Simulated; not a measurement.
## Molecular dynamics of BClH₄O

Input file:

```yaml
crystal:
  periodic: [false, false, false]
  atoms:
    - { symbol: B, position_ang: [-0.057578, 0.182938, 0.137745] }
    - { symbol: O, position_ang: [-0.06673, -0.004224, 1.689379] }
    - { symbol: H, position_ang: [-0.991104, -0.140217, 1.967345] }
    - { symbol: H, position_ang: [0.956764, -0.1906, -0.362334] }
    - { symbol: Cl, position_ang: [-1.621695, -0.270917, -0.64097] }
    - { symbol: H, position_ang: [-0.000721, 1.525614, 0.182542] }
    - { symbol: H, position_ang: [-0.046835, 1.158708, 1.146894] }
basis:
  gaussian: { orbitals: "6-31G*" }
hamiltonian:
  xc: r2scan
  dispersion: d4
md:
  timestep: 0.5
  n_steps: 200
  ensemble: nve
  temperature: 100.0
  initial_velocities: maxwell_boltzmann
  seed: 11312
```

Command:

```bash
$ dft run input.yaml --threads 1 --pin off --max-ram 2048MiB --backend cpu --events-out ev --progress --plain --runs-dir out
```

It starts at the highest image of a converged band. Of that band: Neighbouring images differ by up to 1.3 eV, so the band resolves the path poorly. A vibrational analysis at the climbing image gives one clearly imaginary mode, 1355i cm⁻¹: a first-order saddle point.

Output, in part (step lines, the closing report, with atoms numbered from 0):

```
md step     0: t =     0.00 fs  T =   100.0 K  F+E_penalty+E_count = -15307.82815239 eV  E_kin = 0.064630 eV  conserved = -15307.76352239 eV  (25 SCF iters)
md step     1: t =     0.50 fs  T =    99.1 K  F+E_penalty+E_count = -15307.82754568 eV  E_kin = 0.064030 eV  conserved = -15307.76351578 eV  (31 SCF iters)
md step     2: t =     1.00 fs  T =    96.4 K  F+E_penalty+E_count = -15307.82582008 eV  E_kin = 0.062320 eV  conserved = -15307.76349985 eV  (31 SCF iters)
md step     3: t =     1.50 fs  T =    92.4 K  F+E_penalty+E_count = -15307.82322142 eV  E_kin = 0.059741 eV  conserved = -15307.76348052 eV  (32 SCF iters)
md step     4: t =     2.00 fs  T =    87.6 K  F+E_penalty+E_count = -15307.82005000 eV  E_kin = 0.056585 eV  conserved = -15307.76346463 eV  (31 SCF iters)
md step     5: t =     2.50 fs  T =    82.2 K  F+E_penalty+E_count = -15307.81655724 eV  E_kin = 0.053101 eV  conserved = -15307.76345600 eV  (31 SCF iters)
md step     6: t =     3.00 fs  T =    76.5 K  F+E_penalty+E_count = -15307.81288414 eV  E_kin = 0.049430 eV  conserved = -15307.76345420 eV  (31 SCF iters)
md step     7: t =     3.50 fs  T =    70.6 K  F+E_penalty+E_count = -15307.80906810 eV  E_kin = 0.045613 eV  conserved = -15307.76345478 eV  (31 SCF iters)
[... lines left out ...]
Total energy: -15309.38426316 eV, -562.6094945978 hartree
Atom 0 at    -0.028068    -0.487748     0.465873 Å, force    -0.046507    -0.550606    -3.947791 eV/Å
Atom 1 at    -0.194198    -0.625509     1.737936 Å, force     0.589765    -0.572691     2.426365 eV/Å
Atom 2 at    -1.078099    -0.924339     1.965834 Å, force    -0.583953     0.392082     0.301282 eV/Å
Atom 3 at     1.024802    -0.749350    -0.161772 Å, force    -0.961091     0.817086     0.791600 eV/Å
Atom 4 at    -1.572142    -0.236978    -0.557513 Å, force     1.001789    -0.085865     0.428542 eV/Å
Atom 5 at    -0.086977     9.800218    -2.708591 Å, force     0.011737     0.030783    -0.072886 eV/Å
Atom 6 at     0.022383    10.086997    -3.385698 Å, force    -0.011740    -0.030790     0.072888 eV/Å
Dipole moment:    -0.018593    -0.140966     0.332157 e Å
```

The steps, from the saved trajectory:

```tsv
time (fs)	T (K)	potential energy less start (eV)	conserved less start (meV/atom)
0.0	100	0.000	0.00
3.0	76	0.015	0.01
6.0	42	0.038	0.02
9.0	50	0.033	0.02
12.0	159	-0.038	0.04
15.0	475	-0.242	0.06
18.0	1108	-0.651	0.02
21.0	1923	-1.179	-0.06
24.0	2467	-1.531	-0.15
27.0	2453	-1.520	0.01
30.0	2674	-1.664	-0.03
33.0	2971	-1.856	-0.15
36.0	2700	-1.680	-0.03
39.0	2371	-1.467	0.05
42.0	2410	-1.493	0.04
45.0	2735	-1.704	-0.04
48.0	2907	-1.815	-0.11
51.0	2662	-1.656	-0.01
54.0	2509	-1.557	0.04
57.0	2695	-1.678	-0.08
60.0	2673	-1.663	-0.03
63.0	2553	-1.585	0.01
66.0	2594	-1.612	0.01
69.0	2770	-1.726	-0.04
72.0	2800	-1.746	-0.08
75.0	2555	-1.587	-0.03
78.0	2344	-1.450	0.07
81.0	2663	-1.657	-0.06
84.0	2918	-1.822	-0.13
87.0	2744	-1.709	0.00
90.0	2644	-1.645	-0.06
93.0	2558	-1.588	0.04
96.0	2683	-1.670	-0.10
99.0	2540	-1.577	0.00
```

All steps were run. The conserved energy stayed within 0.16 meV per atom of its start (net change 0.011 meV per atom), so the integration is sound. The kinetic energy rose, since the run started high on the potential surface and went downhill. It ends in pieces (BClH2O + H2), so much of that is their flight and rotation, not heat. A run of 0.1 ps of so small a system gives no equilibrium averages. The orbitals stay closed-shell, which can raise the energy where a bond breaks towards radicals; this wasn't checked here.

Between its relaxed ends the band would form B1–H6, O2–H7 and break H6–H7. These pairs go: B1–H6 1.34 → 10.77 Å, O2–H7 1.28 → 11.88 Å, H6–H7 1.03 → 0.74 Å. In the last frame they stand as before the step (other bonds may differ from the relaxed reactants and products). Also parted: B1–H7 1.40 → 11.25 Å. It ends as BClH2O + H2. Pairs count as bonded within 1.25 times the sum of covalent radii (0.12 Å more for H–H).

Last frame:

```xyz
7
Properties=species:S:1:pos:R:3
B -0.028 -0.488 0.466
O -0.194 -0.625 1.738
H -1.078 -0.924 1.966
H 1.025 -0.749 -0.162
Cl -1.572 -0.237 -0.557
H -0.087 9.800 -2.709
H 0.022 10.087 -3.386
```

The run took 8.3 min on 1 thread of Arm Neoverse V1, on a shared host, peak memory 0.11 GiB.
